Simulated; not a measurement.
What it costs to change the join: NiGe (0 1 0) on Si0.75Ge0.25, ordered (0 0 1)

Periodic stacks without vacuum, NiGe (0 1 0) on Si0.75Ge0.25, ordered (0 0 1); both interfaces of a cell carry the change. As cut, the substrate ends in Si and Si planes and the film in GeNi and GeNi planes. All cells share the in-plane lattice within 0.1 %; atoms, period and the film's lateral shift were relaxed first with the CHGNet potential, then at PBE, once from one start each, so registries can end apart. The unchanged cell is such a single relaxation too: if a lower arrangement of it exists, the changes cost more than shown. Left out: 2 cells whose period moved by more than 2.5 % (with added atoms, fell by over 1 % or rose by over 10 %) or whose in-plane lattice differs.

Plane-wave PAW runs of the program, PBE at 420 eV, without spin–orbit coupling or a Hubbard term. The stacks are run without spin polarisation. The cells are models built for this series, cut from the relaxed bulk crystals, not measured interface structures.

```json
[
 {"cell": "unchanged", "atoms gained or lost": "–", "period at the end (Å)": "26.14", "total energy (eV)": "-153903.119", "energy per atom added, swapped in or removed (eV)": "–"},
 {"cell": "1 Al on substrate sites at each interface", "atoms gained or lost": "+2 Al, −2 Si", "period at the end (Å)": "26.18", "total energy (eV)": "-153706.721", "energy per atom added, swapped in or removed (eV)": "?"},
 {"cell": "1 P on substrate sites at each interface", "atoms gained or lost": "+2 P, −2 Si", "period at the end (Å)": "26.07", "total energy (eV)": "-154143.756", "energy per atom added, swapped in or removed (eV)": "-0.45"},
 {"cell": "2 P on substrate sites at each interface", "atoms gained or lost": "+4 P, −4 Si", "period at the end (Å)": "25.87", "total energy (eV)": "-154383.521", "energy per atom added, swapped in or removed (eV)": "-0.24"}
]
```

References, each relaxed at the same level, per atom: Al from fcc Al, -537.505 eV; P from black phosphorus, -755.674 eV; Si from silicon, -635.810 eV.

Problem. Work out the missing value, for «1 Al on substrate sites at each interface», and say where it stands among the rows.

Solution. [-153706.721 − (-153903.119) − 2 × (-537.505) + 2 × (-635.810)] / 2 = -0.11 eV, number 3 of 3 from the lowest. A positive value means that the change costs energy against the references at 0 K, at PBE.
